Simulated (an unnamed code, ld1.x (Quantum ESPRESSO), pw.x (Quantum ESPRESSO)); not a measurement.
Ra: does the TM potential hold in the solid?

```json
{
 "Element": "radium (Ra)",
 "Generator": "ld1.x (Quantum ESPRESSO) 7.5",
 "Type": "norm-conserving Troullier–Martins (Kleinman–Bylander form)",
 "Functional": "PBE",
 "Relativity": "scalar-relativistic",
 "Frozen core": "[Rn]",
 "Valence charge": "2",
 "Reference configuration": "6d0 7s2 7p0",
 "Partial waves": "7s (bound): rc 4.20 bohr; 7p (bound, empty): rc 4.20 bohr; 6d (bound, empty): rc 3.80 bohr",
 "Local potential": "all-electron potential smoothed inside 3.90 bohr (lloc = -1)",
 "Core correction": "Bessel-smoothed model core inside 2.00 bohr"
}
```

Crystal test: fcc Ra in pw.x 7.5, no spin, 9³ k-points, Fermi–Dirac smearing 0.01 Ry, cutoffs 50/200 Ry. The reference is all-electron LAPW (unnamed code) with the same functional, mesh and smearing; V0 and B0 come from Birch–Murnaghan fits to the pressures at five volumes. Errors are pseudo minus all-electron; Δ is the rms difference of the E(V) curves that follow from these fits, minima aligned, over ±6 % about the mean V0. Mesh and smearing are coarse, so the numbers serve the comparison and aren't converged zero-temperature values; the lattice is a test structure that the element need not adopt.

The all-electron pressure does not pass through zero within these volumes, so pressures are compared.

Question: How far does the potential miss the all-electron equation of state?

Answer: mean pressure error (GPa): -0.13. This is a poor potential for the solid. Note: ghost state, extra bound levels that the all-electron valence spectrum of the same l lacks: s at -0.21 eV. A true bound ghost makes a file unfit for plane-wave use. The logarithmic derivative shows an extra or strongly shifted pseudo pole above the reference energy (s near -0.02 Ry, p near 0.27 Ry).

```csv
V (Å³/atom),P all-electron (GPa),P pseudo (GPa)
64.820,0.85,0.73
66.526,0.60,0.48
68.232,0.38,0.25
69.938,0.19,0.04
71.644,0.01,-0.14
```

Question: At the middle volume, how do free energy and pressure move when the wave cutoff is lowered (ecutrho kept at four times it)?

Answer:

| cutoff (Ry) | shift of F (meV/atom) | shift of P (GPa) |
| --- | --- | --- |
| 22 | +0.2 | -0.00 |
| 30 | +0.0 | +0.00 |
| 40 | +0.0 | +0.00 |

Input at the middle volume:

```
&control
  calculation='scf', prefix='x', pseudo_dir='./', outdir='./tmp', tstress=.true., disk_io='low'
/
&system
  ibrav=0, nat=1, ntyp=1, ecutwfc=50, ecutrho=200, nbnd=8,
  occupations='smearing', smearing='fd', degauss=0.01
/
&electrons
  conv_thr=1e-09, mixing_beta=0.4, electron_maxstep=70
/
ATOMIC_SPECIES
Ra 1.0 Ra.UPF
CELL_PARAMETERS angstrom
  0.00000000 3.24329188 3.24329188
  3.24329188 0.00000000 3.24329188
  3.24329188 3.24329188 0.00000000
ATOMIC_POSITIONS crystal
Ra 0.0000 0.0000 0.0000
K_POINTS automatic
9 9 9 0 0 0
```

```bash
pw.x < Ra.scf.in > Ra.scf.out
```

Lines of the output:

```
Message from routine setup:
     using ibrav=0 with symmetry is DISCOURAGED, use correct ibrav instead
     lattice parameter (alat)  =       8.6676  a.u.
     unit-cell volume          =     460.4524 (a.u.)^3
     number of electrons       =         2.00
     number of Kohn-Sham states=            8
     kinetic-energy cutoff     =      50.0000  Ry
     charge density cutoff     =     200.0000  Ry
     scf convergence threshold =      1.0E-09
     Exchange-correlation= PBE
     number of k points=    35  Fermi-Dirac smearing, width (Ry)=  0.0100
     iteration #  1     ecut=    50.00 Ry     beta= 0.40
     total energy              =     -17.64253869 Ry
     estimated scf accuracy    <       0.00055648 Ry
     iteration #  2     ecut=    50.00 Ry     beta= 0.40
     total energy              =     -17.64261930 Ry
     estimated scf accuracy    <       0.00020104 Ry
     iteration #  3     ecut=    50.00 Ry     beta= 0.40
     total energy              =     -17.64262645 Ry
     estimated scf accuracy    <       0.00000065 Ry
     iteration #  4     ecut=    50.00 Ry     beta= 0.40
     total energy              =     -17.64262673 Ry
     estimated scf accuracy    <       0.00000120 Ry
     iteration #  5     ecut=    50.00 Ry     beta= 0.40
     the Fermi energy is     1.7935 ev
!    total energy              =     -17.64262676 Ry
     estimated scf accuracy    <          5.6E-10 Ry
     smearing contrib. (-TS)   =      -0.00587071 Ry
     The total energy is F=E-TS. E is the sum of the following terms:
     one-electron contribution =       1.09737343 Ry
     hartree contribution      =       0.00615983 Ry
     xc contribution           =     -17.24415228 Ry
     ewald contribution        =      -1.49613704 Ry
     convergence has been achieved in   5 iterations
          total   stress  (Ry/bohr**3)                   (kbar)     P=        2.50
```

The run at the middle volume (35 k-points, 5 iterations) took about 6.2 s on one core of a shared host (Neoverse-V2, 96 threads, 742 GiB, load 64).
